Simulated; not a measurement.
For hcp Ir (model structure), PBEsol (plane waves, PAW) gives:

- lattice parameter a = 2.719 Å
- c axis length = 4.410 Å

**Question.** What does HSE06 (plane waves, PAW) give for the same quantities?

**Answer.** 
- lattice constant a: 2.708 Å (drops by 0.4 %)
- lattice parameter c: 4.417 Å (grows by 0.2 %)

Changes are worked out from the printed values.

Unless a cell is named, each level is at its own relaxed cell (PBEsol 14.12, HSE06 14.03 Å³/atom).

Levels without +SOC leave out spin–orbit coupling, which shifts energies and cells of such heavy elements.

Caveats: exact exchange on metals is sensitive to the k mesh and can open a false gap (HSE06). The program's density-functional and Hartree–Fock values are scalar-relativistic unless marked +SOC, with PAW data made under PBE.

A model structure was made by putting elements into a prototype or built by hand; it is no filed structure, need not be a known phase, and can be a saddle point held by its symmetry.
